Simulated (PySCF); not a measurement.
# Löwdin shares of the frontier orbitals

beta-butyrolactone, C₄H₆O₂.
Structure used (PBE0-D3(BJ)/def2-SVP), in Å, numbered top down from 1:
```xyz
12
C4H6O2 angstrom
C      1.3958   -0.3397    0.6105
C      0.0690   -0.5900   -0.0495
C     -1.0964    0.3550    0.2636
C     -0.9786    0.7068   -1.2098
O     -1.5240    1.4164   -1.9886
O      0.0576   -0.1411   -1.4354
H      2.1896   -0.9127    0.1096
H      1.6585    0.7281    0.5639
H      1.3625   -0.6473    1.6667
H     -0.2048   -1.6567   -0.0163
H     -0.8737    1.1865    0.9475
H     -2.0553   -0.1053    0.5379
```

Computed with PySCF 2.14.0, density-fitted response routines, TDDFT CAM-B3LYP/def2-SVPD, vertical, gas phase, core orbitals frozen in the response.

Frontier orbitals with the atoms that hold most of them (Löwdin shares over 4%, at most four atoms; ? is withheld):

| orbital | ε (eV) | atoms |
| --- | --- | --- |
| LUMO+2 | 1.88 | C3 13%, H12 12%, C4 11%, C1 11% |
| LUMO+1 | 1.21 | C4 31%, O5 24%, O6 15%, C3 11% |
| LUMO | 1.05 | C1 19%, C3 14%, C2 11%, H9 9% |
| HOMO | ? | ? |
| HOMO-1 | -10.31 | ? |
| HOMO-2 | -11.52 | O6 28%, C3 21%, C2 19%, C1 10% |
| HOMO-3 | -12.23 | C1 19%, O6 18%, C2 13%, O5 12% |

Problem. Give the leading atoms of the HOMO.

Solution. O5 (bonded to C) 59%; O6 (bonded to 2 C) 12%; C3 (bonded to 2 C and 2 H) 12%; C4 (bonded to C and 2 O) 12%. By element: oxygen 72%, carbon 23% or more.

Problem. Give the leading atoms of the HOMO-1.

Solution. O6 (bonded to 2 C) 41%; O5 (bonded to C) 28%; C2 (bonded to 2 C, O and H) 9%; C4 (bonded to C and 2 O) 7%. By element: oxygen 69%, carbon 16% or more.

Problem. What is the HOMO energy, and the HOMO–LUMO gap?

Solution. ε(HOMO) = -9.68 eV; the gap is 10.73 eV (0.3942 hartree).

Problem. The HOMO–LUMO gap is 10.73 eV. Where does the response calculation put the lowest singlet, and from which orbitals?

Solution. S1 is at 5.98 eV (f = 0.0004), 4.75 eV below the gap, made of HOMO→LUMO+1 (89%). Its leading pair isn't HOMO and LUMO; the energies of that pair differ by 10.89 eV. 

Problem. One configuration dominates each of S1, S3, S4 and S5. Which, and how do the shares of the two leading atoms of either orbital change from the occupied to the empty one?

Solution. 
- S1 (5.98 eV, f 0.0004), HOMO→LUMO+1 (89%): O5 59% → 24%, O6 12% → 15%, C4 12% → 31%; low, almost dark, from the terminal oxygen into the C=O bond, the pattern of n→π*
- S3 (8.09 eV, f 0.115), HOMO-1→LUMO+1 (79%): O6 41% → 15%, O5 28% → 24%, C4 7% → 31%
- S4 (8.44 eV, f 0.014), HOMO-1→LUMO (84%): O6 41% → at most 10%, O5 28% → at most 10%, C1 at most 8% → 19%, C3 at most 8% → 14%
- S5 (8.66 eV, f 0.0023), HOMO-2→LUMO+1 (76%): O6 28% → 15%, C3 21% → 11%, C4 at most 11% → 31%, O5 at most 11% → 24%

The TDDFT CAM-B3LYP/def2-SVPD run behind this (12 atoms in its input) took 80 s of wall time on one thread (processor not recorded).
